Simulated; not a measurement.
in.yaml

```yaml
crystal:
  periodic: [false, false, false]
  atoms:
    - {symbol: Ge, position_ang: [0.000000, 0.000000, 0.000000]}
    - {symbol: Ge, position_ang: [0.000000, 0.000000, 5.222000]}
basis:
  gaussian: {orbitals: cc-pVDZ}
magnetization: {spin_polarized: false, initial_magnetization: 2}
correlation: {method: ccsdtq, electrons: outside_noble_gas}
```

```sh
$ dft run in.yaml --threads 2 --pin off --events-out ev --progress --plain --max-ram 23808MiB --backend cuda --devices 0, --max-vram 18GiB
```

Log:

```
996 factors; integrals over basis functions are off by at most 1.3e-7 eV
mean field evaluation 1: about -112937.5612 eV, gradient 2.4e0 eV
mean field evaluation 2: about -112937.5623 eV, gradient 2.4e0 eV
mean field evaluation 4: about -112937.6304 eV, gradient 2.7e-1 eV
mean field evaluation 8: about -112937.6312 eV, gradient 5.0e-2 eV
mean field evaluation 16: about -112937.6313 eV, gradient 6.3e-4 eV
mean field evaluation 32: about -112937.6312 eV, gradient 5.1e-2 eV
mean field evaluation 64: about -112940.5910 eV, gradient 4.2e0 eV
mean field evaluation 96: about -112939.0696 eV, gradient 4.0e0 eV
mean field evaluation 128: about -112940.0175 eV, gradient 9.7e-4 eV
mean field evaluation 160: about -112939.3452 eV, gradient 5.0e-1 eV
...
cycle 111  -6.21334563 eV  change    7.2e-9 eV  update   8.3e-7
cycle 112  -6.21334566 eV  change   -3.3e-8 eV  update   8.2e-7
cycle 113  -6.21334556 eV  change    9.7e-8 eV  update   8.6e-7
cycle 114  -6.21334558 eV  change   -1.7e-8 eV  update   7.4e-7
cycle 115  -6.21334555 eV  change    2.9e-8 eV  update   7.7e-7
cycle 116  -6.21334563 eV  change   -7.5e-8 eV  update   7.5e-7
cycle 117  -6.21334555 eV  change    7.8e-8 eV  update   7.9e-7
cycle 118  -6.21334525 eV  change    3.0e-7 eV  update   7.1e-7
cycle 119  -6.21334505 eV  change    1.9e-7 eV  update   3.8e-7
cycle 120  -6.21334494 eV  change    1.1e-7 eV  update   1.7e-7
WARN: these amplitudes may be one of several solutions (largest doubles amplitude 0.87, level shift 4.82 eV)
Total energy: -112946.23772305 eV, -4150.6976786125 hartree
```

Ran on 2 threads of AMD EPYC 7R13 with a shared H100 80 GB, shared host: 3.3 min wall, 0.88 GiB peak host memory.
